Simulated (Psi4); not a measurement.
# TPSSh/def2-TZVPP run of BNH4 (SMILES BN)

What is the vertical ionisation energy of BNH4 at TPSSh/def2-TZVPP? 

The calculation is run with Psi4 1.11.

### Step 1. Starting point

The species is BNH4 (6 atoms), meant as a singlet with charge 0. As SMILES, `BN`. The shape is that of a PBE0-D4/def2-TZVP optimisation.

Bond lengths: B1–N2 1.385 Å, B1–H3 1.197 Å, B1–H4 1.197 Å, N2–H5 1.006 Å, N2–H6 1.006 Å. Angles: B1–N2–H5 123.2°, B1–N2–H6 123.2°, N2–B1–H3 119.0°, N2–B1–H4 119.0°, H5–N2–H6 113.5°, H3–B1–H4 122.0°.

### Step 2. The energy at TPSSh/def2-TZVPP

Input file calc.inp:

```
memory 1.6 GB

molecule {
  B
  N 1 1.384924
  H 1 1.197064 2 119.00323
  H 1 1.197036 3 121.98914 2 179.99388
  H 2 1.005873 1 123.23009 4 0.00539
  H 2 1.005781 5 113.53278 1 -179.99309
  symmetry c1
}

set basis def2-TZVPP
set reference rks
set puream true
set e_convergence 1e-09
set d_convergence 1e-08
set scf_type pk
set dft_radial_points 99
set dft_spherical_points 590

e_tot, wfn = energy("tpssh", return_wfn=True)
oeprop(wfn, "MULLIKEN_CHARGES", "WIBERG_LOWDIN_INDICES", "QUADRUPOLE")
```

Run with:

```bash
$ psi4 -n 1 calc.inp calc.out
```

calc.out, shortened:

```text
[...]
  Running in c1 symmetry.
[...]
  Nuclear repulsion =   32.316088889946727
[...]
  Multiplicity = 1
[...]
  Nalpha       = 8
  Nbeta        = 8
[...]
    Number of basis functions: 118
[...]
   @RKS iter   1:   -81.78172941653376   -3.28322e-01   7.06135e-03 DIIS/ADIIS
[...]
   @RKS iter  10:   -82.08121317935509   -8.95284e-13   5.38110e-10 DIIS
[...]
    Orbital Energies [Eh]
    ---------------------
    Doubly Occupied:
       1A    -14.251875     2A     -6.672413     3A     -0.853125
       4A     -0.508473     5A     -0.497634     6A     -0.376896
       7A     -0.305679     8A     -0.290052
[...]
  @RKS Final Energy:   -82.08121317935509
   => Energetics <=
    Nuclear Repulsion Energy =             32.3160888899467267
    One-Electron Energy =                -173.5209442967404811
    Two-Electron Energy =                  70.4338848765915486
    DFT Exchange-Correlation Energy =     -11.3102426491528938
    Empirical Dispersion Energy =           0.0000000000000000
    VV10 Nonlocal Energy =                  0.0000000000000000
    Total Energy =                        -82.0812131793550890
[...]
 Multipole Moments:
 ------------------------------------------------------------------------------------
     Multipole            Electronic (a.u.)      Nuclear  (a.u.)        Total (a.u.)
 ------------------------------------------------------------------------------------
 L = 1.  Multiply by 2.5417464519 to convert [e a0] to [Debye]
 Dipole X            :          0.0000790            0.0000023            0.0000813
 Dipole Y            :         -0.0000089           -0.0000636           -0.0000724
 Dipole Z            :          0.3736049            0.4099023            0.7835071
 Magnitude           :                                                    0.7835071
 L = 2.  Multiply by 1.3450342976 to convert [e a0^2] to [Debye ang]
 Quadrupole XX       :        -11.0284299            0.0000001          -11.0284298
 Quadrupole XY       :         -0.0006761            0.0007876            0.0001115
[...]
  Mulliken Charges: (a.u.)
   Center  Symbol    Alpha    Beta     Spin     Total
       1     B     2.48832  2.48832  0.00000  0.02336
       2     N     3.62897  3.62897  0.00000 -0.25794
       3     H     0.52924  0.52924  0.00000 -0.05848
       4     H     0.52923  0.52923  0.00000 -0.05846
       5     H     0.41212  0.41212  0.00000  0.17576
       6     H     0.41212  0.41212  0.00000  0.17576
   Total alpha =  8.00000, Total beta =  8.00000, Total charge =  0.00000
  Wiberg Bond Indices using Orthogonal Lowdin Orbitals:
[...]
```

It took 71 s on 1 thread of Intel Xeon Platinum 8375C at 2.90GHz (Ice Lake), shared host; peak memory 0.71 GiB.

### Step 3. The doublet cation, same level

Input file job.py:

```python
import psi4

psi4.set_memory('1600 MB')
psi4.set_num_threads(1)
psi4.core.set_output_file('psi4.out', False)

molecule = psi4.geometry("""
1 2
B     -0.128200    -0.679600    -0.025600
N      0.146100     0.677400     0.010800
H      0.225800    -1.368000     0.887500
H     -0.712000    -1.128700    -0.969200
H     -0.121600     1.313700    -0.720800
H      0.632000     1.121400     0.771300
symmetry c1
""")

psi4.set_options({
    'reference': 'uks',
    'puream': True,
    'e_convergence': 1e-09,
    'd_convergence': 1e-08,
    'scf_type': 'pk',
    'dft_radial_points': 99,
    'dft_spherical_points': 590,
    'maxiter': 100,
})

e = psi4.energy('tpssh/def2-TZVPP')
print(f'total energy {e:.8f} hartree = {e * 27.211386:.5f} eV')
```

Run with:

```bash
$ python job.py
```

psi4.out, shortened:

```text
[...]
  Running in c1 symmetry.
[...]
  Nuclear repulsion =   32.316093047941223
[...]
  Multiplicity = 2
[...]
  Nalpha       = 8
  Nbeta        = 7
[...]
    Number of basis functions: 118
[...]
   @UKS iter   1:   -81.42371853210899    2.96892e-02   6.45805e-03 DIIS/ADIIS
[...]
   @UKS iter  16:   -81.66853674418637    1.51346e-11   2.79813e-09 DIIS
[...]
   @S^2 Observed:                7.536694550E-01
[...]
    Orbital Energies [Eh]
    ---------------------
    Alpha Occupied:
       1A    -14.668464     2A     -6.976244     3A     -1.248109
       4A     -0.858881     5A     -0.853239     6A     -0.713619
       7A     -0.650501     8A     -0.567535
    Alpha Virtual:
       9A     -0.286324    10A     -0.213788    11A     -0.161964
      12A     -0.098686    13A     -0.074487    14A     -0.059672
      15A     -0.059422    16A     -0.051511    17A     -0.026168
      18A      0.029193    19A      0.080748    20A      0.098280
      21A      0.101254    22A      0.181581    23A      0.193010
      24A      0.209204    25A      0.241924    26A      0.244593
[...]
  @UKS Final Energy:   -81.66853674418637
   => Energetics <=
    Nuclear Repulsion Energy =             32.3160930479412229
    One-Electron Energy =                -168.1202894281094871
    Two-Electron Energy =                  65.2027480722459671
    DFT Exchange-Correlation Energy =     -11.0670884362640773
    Empirical Dispersion Energy =           0.0000000000000000
    VV10 Nonlocal Energy =                  0.0000000000000000
    Total Energy =                        -81.6685367441863690
  UHF NO Occupations:
  HONO-2 :    6  A 1.9996866
  HONO-1 :    7  A 1.9987210
[...]
 Multipole Moments:
 ------------------------------------------------------------------------------------
     Multipole            Electronic (a.u.)      Nuclear  (a.u.)        Total (a.u.)
 ------------------------------------------------------------------------------------
 L = 1.  Multiply by 2.5417464519 to convert [e a0] to [Debye]
 Dipole X            :          0.1336921            0.0811556            0.2148477
 Dipole Y            :          0.6618310            0.4016450            1.0634760
 Dipole Z            :          0.0177594            0.0107185            0.0284779
 Magnitude           :                                                    1.0853348
[...]
```

The script printed:

```text
total energy -81.66853674 hartree = -2222.31408 eV
```

It took 2.3 min on 1 thread of Intel Xeon Platinum 8375C at 2.90GHz (Ice Lake), shared host; peak memory 0.72 GiB.

### Step 4. What came out

Level: TPSSh/def2-TZVPP.

```
                                          quantity         value
                        singlet BNH4: total energy  -82.08121 Eh
                       singlet BNH4: dipole moment        1.99 D
                         singlet BNH4: HOMO energy      -7.89 eV
                         singlet BNH4: LUMO energy      -0.13 eV
                       singlet BNH4: HOMO–LUMO gap       7.76 eV
                      doublet cation: total energy  -81.66854 Eh
doublet cation: HOMO energy (highest over α and β)     -15.43 eV
 doublet cation: LUMO energy (lowest over α and β)     -14.50 eV
                              doublet cation: ⟨S²⟩         0.754
vertical ionisation energy (to the doublet cation)     11.229 eV
```

**Reading.** The vertical ionisation energy comes to 11.23 eV (1083 kJ/mol). −ε(HOMO) before ionisation, 7.89 eV, is 3.34 eV below this ionisation energy. Mulliken charges (singlet BNH4) run from -0.26 on N2 to +0.18 on H5; they depend strongly on the basis.
